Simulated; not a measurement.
The input (input.yaml):

```yaml
crystal:
  periodic: [false, false, false]
  atoms:
    - { symbol: "N", position_ang: [-0.230122, 0.092957, -2.126484] }
    - { symbol: H, position_ang: [-0.973976, 0.757557, -2.494719] }
    - { symbol: H, position_ang: [-0.686234, -0.864406, -2.050606] }
    - { symbol: H, position_ang: [0.289717, 0.482874, -1.043392] }
    - { symbol: H, position_ang: [0.508456, 0.01646, -2.887771] }
    - { symbol: C, position_ang: [-0.654909, -0.45032, 1.562781] }
    - { symbol: C, position_ang: [0.806512, -0.164736, 1.082469] }
    - { symbol: O, position_ang: [0.870713, 0.875058, -0.030784] }
    - { symbol: H, position_ang: [-0.610832, -1.208779, 2.371639] }
    - { symbol: H, position_ang: [-1.28333, -0.851122, 0.742071] }
    - { symbol: H, position_ang: [-1.124282, 0.467577, 1.973984] }
    - { symbol: H, position_ang: [1.292531, -1.069634, 0.644778] }
    - { symbol: H, position_ang: [1.44297, 0.226966, 1.914085] }
    - { symbol: H, position_ang: [0.352785, 1.689449, 0.342049] }
total_charge: 1
basis:
  gaussian: { orbitals: STO-3G }
hamiltonian:
  xc: blyp
  dispersion: d4
md:
  timestep: 0.5
  n_steps: 400
  ensemble: nve
  temperature: 500.0
  initial_velocities: maxwell_boltzmann
  seed: 116622
  masses: [{ species: H, mass: 2.014 }]
```

Run as:

```bash
$ dft run input.yaml --threads 1 --pin off --max-ram 2048MiB --backend cpu --events-out ev --progress --plain --runs-dir out
```

Hardware: 1 thread of Intel(R) Xeon(R) 6975P-C (Granite Rapids), with other jobs on the host.

Problem. Roughly how long does this run take, and how much memory?

Solution. 6.6 min, with a peak of 0.1 GiB, for 401 ionic steps.
